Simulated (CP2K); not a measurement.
# C3H5F (allyl fluoride): B3LYP/6-31G(d) (spherical functions), part 2 of 2

CP2K 2026.2.

## (3) The doublet cation

Input file molecule.xyz:

```xyz
9

C     -0.578000     1.122500    -0.608000
C      0.352500     0.215400    -0.353400
C      0.200500    -0.852800     0.668500
F      0.430500    -2.098200     0.102300
H     -0.422500     1.909200    -1.336700
H     -1.531700     1.114000    -0.089100
H      1.299800     0.230700    -0.886500
H      0.929800    -0.730800     1.477200
H     -0.806800    -0.852300     1.094700
```

Input file calc.inp:

```
&GLOBAL
   PROJECT calc
   RUN_TYPE ENERGY
   PRINT_LEVEL MEDIUM
&END

&FORCE_EVAL
   METHOD QS
   &DFT
      BASIS_SET_FILE_NAME ./6_31gs.basis
      POTENTIAL_FILE_NAME POTENTIAL
      CHARGE 1
      MULTIPLICITY 2
      UKS T
      &QS
         METHOD GAPW
         EPS_DEFAULT 1.0E-10
      &END
      &MGRID
         CUTOFF 280
         REL_CUTOFF 50
         NGRIDS 4
      &END
      &POISSON
         PERIODIC NONE
         POISSON_SOLVER MULTIPOLE
      &END
      &SCF
         SCF_GUESS ATOMIC
         EPS_SCF 1.0E-06
         MAX_SCF 40
         &OT
            MINIMIZER DIIS
            PRECONDITIONER FULL_ALL
         &END
         &OUTER_SCF
            EPS_SCF 1.0E-06
            MAX_SCF 8
         &END
      &END
      &XC
         &XC_FUNCTIONAL
            &HYB_GGA_XC_B3LYP
            &END
         &END
         &HF
            FRACTION 0.2
            &SCREENING
               EPS_SCHWARZ 1.0E-10
            &END
            &MEMORY
               MAX_MEMORY 1050
            &END
         &END
      &END
      &PRINT
         &MOMENTS
            PERIODIC F
            REFERENCE COM
            MAX_MOMENT 1
         &END
         &MO_CUBES
            NLUMO 5
            NHOMO -1
            WRITE_CUBE F
         &END
         &LOWDIN ON
         &END
         &HIRSHFELD OFF
         &END
      &END
   &END
   &SUBSYS
      &CELL
         ABC 9.8 11 9.8
         PERIODIC NONE
      &END
      &TOPOLOGY
         COORD_FILE_NAME molecule.xyz
         COORD_FILE_FORMAT XYZ
         &CENTER_COORDINATES
         &END
      &END
      &KIND C
         BASIS_SET 6-31Gs
         POTENTIAL ALL
         LEBEDEV_GRID 194
         RADIAL_GRID 100
      &END
      &KIND F
         BASIS_SET 6-31Gs
         POTENTIAL ALL
         LEBEDEV_GRID 194
         RADIAL_GRID 100
      &END
      &KIND H
         BASIS_SET 6-31Gs
         POTENTIAL ALL
         LEBEDEV_GRID 194
         RADIAL_GRID 100
      &END
   &END
&END
```

On the command line:

```console
$ OMP_NUM_THREADS=1 cp2k.psmp -i calc.inp -o calc.out
```

The log of the run:

```text
CP2K| version string:                                       CP2K version 2026.2
 CP2K| Input file name                                                  calc.inp

 GLOBAL| Basis set file name                                      ./6_31gs.basis
 GLOBAL| Potential file name                                           POTENTIAL
 GLOBAL| Coordinate file name                                       molecule.xyz
 GLOBAL| Method name                                                        CP2K
 GLOBAL| Project name                                                       calc
 GLOBAL| Run type                                                         ENERGY
 GLOBAL| FFT library                                                       FFTW3
 GLOBAL| Diagonalization library                                       ScaLAPACK
 GLOBAL| Global print level                                               MEDIUM
 GLOBAL| Total number of message passing processes                             1
 GLOBAL| Number of threads for this process                                    1
 GLOBAL| CPU model name                                                  UNKNOWN

 CELL| Volume [angstrom^3]:                                          1056.440000
 CELL| Vector a [angstrom]:       9.800     0.000     0.000   |a| =     9.800000
 CELL| Vector b [angstrom]:       0.000    11.000     0.000   |b| =    11.000000
 CELL| Vector c [angstrom]:       0.000     0.000     9.800   |c| =     9.800000
 CELL| Angle (b,c), alpha [degree]:                                    90.000000
 CELL| Angle (a,c), beta  [degree]:                                    90.000000
 CELL| Angle (a,b), gamma [degree]:                                    90.000000
 CELL| Numerically orthorhombic:                                             YES
 CELL| Periodicity                                                          NONE

 GENERATE|  Preliminary Number of Bonds generated:                             0
 GENERATE|  Achieved consistency in connectivity generation.

 PW_GRID| Information for grid number                                          1
 PW_GRID| Cutoff [a.u.]                                                     26.3
 PW_GRID| spherical cutoff:                                                   NO
 PW_GRID|   Bounds   1              0      49                Points:          50
 PW_GRID|   Bounds   2              0      49                Points:          50
 PW_GRID|   Bounds   3              0      49                Points:          50
 PW_GRID| Volume element (a.u.^3)  0.5703E-01     Volume (a.u.^3)      7129.2106
 PW_GRID| Grid span                                                    HALFSPACE

 DFT| Spin unrestricted (spin-polarized) Kohn-Sham calculation               UKS
 DFT| Multiplicity                                                             2
 DFT| Number of spin states                                                    2
 DFT| Charge                                                                   1
 DFT| Self-interaction correction (SIC)                                       NO
 DFT| Cutoffs: density                                              1.000000E-10
 DFT|          gradient                                             1.000000E-10
 DFT|          tau                                                  1.000000E-10
 DFT|          cutoff_smoothing_range                               0.000000E+00
 DFT| XC density smoothing                                                  NONE
 DFT| XC derivatives                                                          PW

 FUNCTIONAL| HYB_GGA_XC_B3LYP:
 FUNCTIONAL| {scale=1.000, spin-polarized}

[... 242 lines left out ...]
  Step     Update method      Time    Convergence         Total energy    Change
[... 4 lines left out ...]
  Decoupling Energy:                                               0.0895036453
[... 3 lines left out ...]
  Decoupling Energy:                                               0.0856899127
[... 3 lines left out ...]
  Decoupling Energy:                                               0.0842637631
[... 3 lines left out ...]
  Decoupling Energy:                                               0.0838247366
[... 3 lines left out ...]
  Decoupling Energy:                                               0.0839066198
[... 3 lines left out ...]
  Decoupling Energy:                                               0.0839893260
[... 3 lines left out ...]
  Decoupling Energy:                                               0.0839830260
[... 3 lines left out ...]
  Decoupling Energy:                                               0.0839976650
[... 3 lines left out ...]
  Decoupling Energy:                                               0.0840009169
[... 3 lines left out ...]
  Decoupling Energy:                                               0.0840067388
[... 3 lines left out ...]
  Decoupling Energy:                                               0.0839929018
[... 3 lines left out ...]
  Decoupling Energy:                                               0.0839723352
[... 3 lines left out ...]
  Decoupling Energy:                                               0.0839748190
[... 3 lines left out ...]
  Decoupling Energy:                                               0.0839546385
[... 3 lines left out ...]
  Decoupling Energy:                                               0.0839442114
[... 3 lines left out ...]
  Decoupling Energy:                                               0.0839343843
[... 3 lines left out ...]
  Decoupling Energy:                                               0.0839324912
[... 3 lines left out ...]
  Decoupling Energy:                                               0.0839047682
[... 3 lines left out ...]
  Decoupling Energy:                                               0.0838915785
[... 3 lines left out ...]
  Decoupling Energy:                                               0.0838767889
[... 14 lines left out ...]
  Hartree energy:                                              58.37749721315524
[... 1 line left out ...]
  Hartree-Fock Exchange energy:                                -5.42211736409113
[... 6 lines left out ...]
  outer SCF iter =    1 RMS gradient =   0.24E-03 energy =       -216.7490522174
[... 14 lines left out ...]
  Decoupling Energy:                                               0.0838760537
[... 3 lines left out ...]
  Decoupling Energy:                                               0.0837810008
[... 3 lines left out ...]
  Decoupling Energy:                                               0.0837690498
[... 3 lines left out ...]
  Decoupling Energy:                                               0.0837782682
[... 3 lines left out ...]
  Decoupling Energy:                                               0.0837763381
[... 3 lines left out ...]
  Decoupling Energy:                                               0.0837725291
[... 3 lines left out ...]
  Decoupling Energy:                                               0.0837716239
[... 4 lines left out ...]
  *** SCF run converged in    14 steps ***
[... 8 lines left out ...]
  Overlap energy of the core charge distribution:               0.00001032630111
  Self energy of the core charge distribution:               -198.95399933629875
  Core Hamiltonian energy:                                    -24.31456678285888
  Hartree energy:                                              58.38620945321542
  Exchange-correlation energy:                                 -8.75248361436812
  Hartree-Fock Exchange energy:                                -5.41906446554204

  GAPW| Exc from hard and soft atomic rho1:                   -14.13065352276088
  GAPW| local Eh = 1 center integrals:                        -23.56595086570756

  Total energy:                                              -216.75049880801973

  outer SCF iter =    2 RMS gradient =   0.60E-06 energy =       -216.7504988080
  outer SCF loop converged in   2 iterations or   54 steps

  Integrated spin density:                                          1.0000023254
  Integrated absolute spin density:                                 1.0778692130
  Ideal and single determinant S**2 :                    0.750000       0.752440

 !-----------------------------------------------------------------------------!
                     Mulliken Population Analysis

 #  Atom  Element  Kind  Atomic population (alpha,beta) Net charge  Spin moment
       1     C        1         3.345538     2.823905    -0.169443     0.521632
       2     C        1         3.177963     2.804513     0.017523     0.373450
       3     C        1         2.986419     2.992664     0.020917    -0.006246
[... 5 lines of this table left out ...]
       9     H        3         0.395992     0.369526     0.234482     0.026466
 # Total charge and spin       16.000000    15.000000     1.000000     1.000000

 !-----------------------------------------------------------------------------!

 LOWDIN POPULATION ANALYSIS

 #  Atom  Element  Kind  Atomic population (alpha,beta) Net charge  Spin moment
       1     C        1         3.232528     2.734477     0.032996     0.498051
       2     C        1         3.140535     2.787311     0.072154     0.353224
       3     C        1         3.025520     3.002861    -0.028381     0.022659
[... 5 lines of this table left out ...]
       9     H        3         0.422630     0.400705     0.176665     0.021925
 # Total charge and spin       16.000000    15.000000     1.000000     1.000000

 ELECTRIC/MAGNETIC MOMENTS
  Reference Point [Bohr]              9.70977016      9.55432357      9.08560791
  Charges
    Electronic=    -31.00000000    Core=    32.00000000    Total=     1.00000000
  Dipoles are based on the traditional operator.
  Dipole moment [Debye]
    X= -0.1018267E+01 Y=  0.5404114E+01 Z= -0.2500613E+00  Total=      5.5048932

  Eigenvalues of the occupied subspace spin            1
 ---------------------------------------------
     -24.90293996    -10.51113679    -10.50737721    -10.49817037
      -1.41009439     -1.10788662     -0.95565761     -0.84609229
      -0.76846440     -0.73585830     -0.72189341     -0.69254998
      -0.65116284     -0.60393520     -0.57498632     -0.56400501
 Fermi Energy [eV] :  -15.347357

  Eigenvalues of the occupied subspace spin            2
 ---------------------------------------------
     -24.90009642    -10.50583355    -10.50012256    -10.49799483
      -1.40354282     -1.08187523     -0.94434141     -0.83588184
      -0.75996631     -0.72910952     -0.71231271     -0.68251061
      -0.64653584     -0.57009130     -0.55855121
 Fermi Energy [eV] :  -15.198951

  Using OT eigensolver for additional unoccupied orbitals spin            1
  Lowest Eigenvalues of the unoccupied subspace spin            1
 -----------------------------------------------------
 WARNING : did not converge in ot_eigensolver
 number of iterations          299  exceeded maximum
 current gradient / target gradient   5.5344381559464155E-004  /    1.0000000000000001E-005
      -0.30091938     -0.11813509     -0.10660925     -0.09154481
      -0.04653754

  Using OT eigensolver for additional unoccupied orbitals spin            2
  Lowest Eigenvalues of the unoccupied subspace spin            2
 -----------------------------------------------------
 WARNING : did not converge in ot_eigensolver
 number of iterations          299  exceeded maximum
 current gradient / target gradient   1.2065619748352471E-005  /    1.0000000000000001E-005
      -0.47487864     -0.24913973     -0.11401984     -0.10230817
      -0.08678731

 HOMO - LUMO gap [eV] :    7.158924
 HOMO - LUMO gap [eV] :    2.276847

 ENERGY| Total FORCE_EVAL ( QS ) energy [hartree]           -216.750498808019728

 MEMORY| Estimated peak process memory [MiB]                                 755

 -------------------------------------------------------------------------------
 ----                             MULTIGRID INFO                            ----
 -------------------------------------------------------------------------------
 count for grid        1:           4544          cutoff [a.u.]          140.00
 count for grid        2:            628          cutoff [a.u.]           46.67
 count for grid        3:            144          cutoff [a.u.]           15.56
 count for grid        4:             12          cutoff [a.u.]            5.19
 total gridlevel count  :           5328

 -------------------------------------------------------------------------------
 -                                                                             -
 -                                T I M I N G                                  -
 -                                                                             -
 -------------------------------------------------------------------------------
 SUBROUTINE                       CALLS  ASD         SELF TIME        TOTAL TIME
                                MAXIMUM       AVERAGE  MAXIMUM  AVERAGE  MAXIMUM
 CP2K                                 1  1.0    0.015    0.015  129.225  129.225
 qs_energies                          1  2.0    0.000    0.000  128.900  128.900
 scf_env_do_scf                       1  3.0    0.000    0.000  125.945  125.945
 scf_env_do_scf_inner_loop           54  4.0    0.005    0.005  119.932  119.932
 qs_ks_update_qs_env                 56  5.0    0.000    0.000  115.236  115.236
 rebuild_ks_matrix                   54  6.0    0.000    0.000  115.232  115.232
 qs_ks_build_kohn_sham_matrix        54  7.0    0.008    0.008  115.232  115.232
 qs_vxc_create                       54  8.0    0.001    0.001   64.895   64.895
 xc_vxc_pw_create                    54  9.0    0.625    0.625   64.894   64.894
 xc_functional_eval                1026 10.1    0.007    0.007   53.652   53.652
 libxc_lsd_eval                    1026 11.1   53.628   53.628   53.645   53.645
 xc_rho_set_and_dset_create          54 10.0    0.622    0.622   46.910   46.910
 fft_wrap_pw1pw2                   1846 10.4    0.031    0.031   39.989   39.989
 fft_wrap_pw1pw2_140               1192 11.9    0.236    0.236   38.651   38.651
 calculate_vxc_atom                  54  8.0    2.474    2.474   31.775   31.775
 -------------------------------------------------------------------------------

 -------------------------------------------------------------------------------
```

It took 2.2 min on 1 thread of Arm Neoverse V1, shared host; peak memory 0.74 GiB.

## (4) Summary of results

What follows sums up all 2 parts.

At B3LYP/6-31G* (spherical functions):

| quantity | value |
| --- | --- |
| singlet C3H5F: total energy | -217.12578 Eh |
| singlet C3H5F: dipole moment | 1.71 D |
| singlet C3H5F: HOMO energy | -7.45 eV |
| singlet C3H5F: LUMO energy | 0.11 eV |
| singlet C3H5F: HOMO–LUMO gap | 7.56 eV |
| doublet cation: total energy | -216.75050 Eh |
| doublet cation: HOMO energy (highest over α and β) | -15.20 eV |
| doublet cation: LUMO energy (lowest over α and β) | -12.92 eV |
| doublet cation: ⟨S²⟩ | 0.752 |
| vertical ionisation energy (to the doublet cation) | 10.212 eV |

In words: The vertical ionisation energy comes to 10.21 eV (985 kJ/mol). −ε(HOMO) before ionisation, 7.45 eV, is 2.76 eV below this ionisation energy.
